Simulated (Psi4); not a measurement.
# NO2F (nitryl fluoride) at B3LYP/def2-SVP (sweep point 3)

Aim: the vertical singlet–triplet gap of NO2F (nitryl fluoride) at B3LYP/def2-SVP (sweep point 3), from 2 runs. Input form: a Python script.

Program for the calculation: Psi4 1.11.

4 further runs of the same task are left out: 4 set aside as unsound or not needed.

## (1) The structure to begin with

The species is NO2F (4 atoms), meant as a singlet with charge 0. SMILES: `O=[N+]([O-])F`. The shape is that of a GFN2-xTB optimisation.

Bond lengths: O1–N2 1.145 Å, N2–O3 1.145 Å. Angles: O1–N2–O3 140.2°. A long bond or contact: N2–F4 1.545 Å.

## (2) A single-point energy at B3LYP/def2-SVP (sweep point 3)

File run.py:

```python
import psi4

psi4.set_memory(1600000000)
psi4.set_num_threads(1)
psi4.set_output_file('output.dat', False)

geom = psi4.geometry("""
0 1
O      0.35666691     0.88051789     2.10829185
N      0.20732185    -0.18564669     0.23058438
O      0.89860257    -2.01098985    -0.70492454
F     -1.46259133     1.31611866    -1.63395169
units bohr
symmetry c1
""")

psi4.set_options({
    'basis': 'def2-SVP',
    'puream': True,
    'scf_type': 'pk',
    'dft_radial_points': 35,
    'dft_spherical_points': 110,
})

result = psi4.energy("b3lyp", molecule=geom)
print(f'total energy {result:.8f} hartree = {result * 27.211386:.5f} eV')
for k, v in sorted(psi4.core.scalar_variables().items()):
    print(f'{k:45s} {v:18.10f}')
```

Launch:

```bash
$ python run.py
```

output.dat:

```text
[...]
  Running in c1 symmetry.
[...]
  Nuclear repulsion =  123.467880134202574
[...]
  Multiplicity = 1
[...]
  Nalpha       = 16
  Nbeta        = 16
[...]
    Number of basis functions: 56
[...]
   @RKS iter   1:  -304.47537834423980    9.91936e-02   1.28149e-02 DIIS/ADIIS
[...]
   @RKS iter   9:  -304.64624630567999   -2.05013e-08   2.72260e-07 DIIS
[...]
    Orbital Energies [Eh]
    ---------------------
    Doubly Occupied:
       1A    -24.689168     2A    -19.262828     3A    -19.262812
       4A    -14.674492     5A     -1.363481     6A     -1.205253
       7A     -1.141989     8A     -0.689458     9A     -0.648318
      10A     -0.633249    11A     -0.597137    12A     -0.436220
      13A     -0.408880    14A     -0.405278    15A     -0.397119
      16A     -0.367832
[...]
  @RKS Final Energy:  -304.64624630567999
   => Energetics <=
    Nuclear Repulsion Energy =            123.4678801342025736
    One-Electron Energy =                -663.8725809030385108
    Two-Electron Energy =                 263.6122798099764282
    DFT Exchange-Correlation Energy =     -27.8538253468204715
    Empirical Dispersion Energy =           0.0000000000000000
    VV10 Nonlocal Energy =                  0.0000000000000000
    Total Energy =                       -304.6462463056799947
[...]
 Multipole Moments:
 ------------------------------------------------------------------------------------
     Multipole            Electronic (a.u.)      Nuclear  (a.u.)        Total (a.u.)
 ------------------------------------------------------------------------------------
 L = 1.  Multiply by 2.5417464519 to convert [e a0] to [Debye]
 Dipole X            :         -0.4409116            0.6963496            0.2554380
 Dipole Y            :          0.3973447           -0.6266305           -0.2292859
 Dipole Z            :         -0.4932330            0.7779552            0.2847222
 Magnitude           :                                                    0.4459679
[...]
```

The script printed:

```text
total energy -304.64624631 hartree = -8289.84660 eV
CURRENT ENERGY                                   -304.6462463057
CURRENT REFERENCE ENERGY                         -304.6462463057
DD SOLVATION ENERGY                                 0.0000000000
DFT FUNCTIONAL TOTAL ENERGY                      -304.6462463057
DFT TOTAL ENERGY                                 -304.6462463057
DFT VV10 ENERGY                                     0.0000000000
DFT XC ENERGY                                     -27.8538253468
GRID ELECTRONS ALPHA                               15.9999850934
GRID ELECTRONS BETA                                15.9999850934
GRID ELECTRONS TOTAL                               31.9999701868
NUCLEAR REPULSION ENERGY                          123.4678801342
ONE-ELECTRON ENERGY                              -663.8725809030
PCM POLARIZATION ENERGY                             0.0000000000
PE ENERGY                                           0.0000000000
SCF ITERATION ENERGY                             -304.6462463057
SCF ITERATIONS                                      9.0000000000
SCF TOTAL ENERGY                                 -304.6462463057
TWO-ELECTRON ENERGY                               263.6122798100
XC GRID RADIAL POINTS                              35.0000000000
XC GRID SPHERICAL POINTS                          110.0000000000
XC GRID TOTAL POINTS                            14741.0000000000
```

Wall time 3.3 s (1 thread of Intel Xeon Platinum 8259CL at 2.50GHz (Skylake/Cascade Lake), shared host); peak memory 0.23 GiB.

## (3) The triplet at the same level

File run.py:

```python
import psi4

psi4.set_memory('1600 MB')
psi4.set_num_threads(1)
psi4.set_output_file('psi4.out', False)

geom = psi4.geometry("""
0 3
O      0.35666691     0.88051789     2.10829185
N      0.20732185    -0.18564669     0.23058438
O      0.89860257    -2.01098985    -0.70492454
F     -1.46259133     1.31611866    -1.63395169
units au
symmetry c1
""")

psi4.set_options({
    'basis': 'def2-SVP',
    'reference': 'uks',
    'puream': True,
    'scf_type': 'pk',
    'dft_radial_points': 35,
    'dft_spherical_points': 110,
    'maxiter': 150,
})

result, w = psi4.energy('b3lyp', molecule=geom, return_wfn=True)
print(f'total energy {result:.8f} hartree = {result * 27.211386:.5f} eV')
```

Launch:

```bash
$ python run.py
```

psi4.out:

```text
[...]
  Running in c1 symmetry.
[...]
  Nuclear repulsion =  123.467880134202574
[...]
  Multiplicity = 3
[...]
  Nalpha       = 17
  Nbeta        = 15
[...]
    Number of basis functions: 56
[...]
   @UKS iter   1:  -304.38215779734304    1.92414e-01   8.25271e-03 DIIS/ADIIS
[...]
   @UKS iter  12:  -304.46121139869308   -1.37091e-08   5.82094e-07 DIIS
[...]
   @S^2 Observed:                2.020814676E+00
[...]
    Orbital Energies [Eh]
    ---------------------
    Alpha Occupied:
       1A    -24.716178     2A    -19.276721     3A    -19.276662
       4A    -14.575836     5A     -1.358848     6A     -1.208667
       7A     -1.160399     8A     -0.696459     9A     -0.650634
      10A     -0.647716    11A     -0.605460    12A     -0.476878
      13A     -0.441503    14A     -0.426676    15A     -0.424000
      16A     -0.414228    17A     -0.183052
    Alpha Virtual:
      18A     -0.047691    19A      0.213397    20A      0.487587
      21A      0.495287    22A      0.628955    23A      0.692753
      24A      0.712839    25A      0.810930    26A      0.848379
[...]
  @UKS Final Energy:  -304.46121139869308
   => Energetics <=
    Nuclear Repulsion Energy =            123.4678801342025736
    One-Electron Energy =                -663.8677940991940432
    Two-Electron Energy =                 263.8302376099600792
    DFT Exchange-Correlation Energy =     -27.8915350436616762
    Empirical Dispersion Energy =           0.0000000000000000
    VV10 Nonlocal Energy =                  0.0000000000000000
    Total Energy =                       -304.4612113986930808
[...]
 Multipole Moments:
 ------------------------------------------------------------------------------------
     Multipole            Electronic (a.u.)      Nuclear  (a.u.)        Total (a.u.)
 ------------------------------------------------------------------------------------
 L = 1.  Multiply by 2.5417464519 to convert [e a0] to [Debye]
 Dipole X            :         -0.5071717            0.6963496            0.1891779
 Dipole Y            :          0.4560363           -0.6266305           -0.1705943
 Dipole Z            :         -0.5659012            0.7779552            0.2120540
 Magnitude           :                                                    0.3314477
[...]
```

On the terminal:

```text
total energy -304.46121140 hartree = -8284.81155 eV
```

Wall time 3.9 s (1 thread of Intel Xeon Platinum 8259CL at 2.50GHz (Skylake/Cascade Lake), shared host); peak memory 0.23 GiB.

## (4) Outcome

Level: B3LYP/def2-SVP (sweep point 3).

| quantity | value |
| --- | --- |
| singlet: total energy | -304.64625 Eh |
| singlet: dipole moment | 1.13 D |
| singlet: HOMO energy | -10.01 eV |
| singlet: LUMO energy | -2.55 eV |
| singlet: HOMO–LUMO gap | 7.45 eV |
| triplet: total energy | -304.46121 Eh |
| triplet: dipole moment | 0.84 D |
| triplet: HOMO energy (highest over α and β) | -4.98 eV |
| triplet: ⟨S²⟩ | 2.021 |
| vertical energy of the triplet above the singlet | 5.035 eV |

**Reading.** At this shape the triplet lies 5.04 eV (116 kcal/mol) above the singlet.
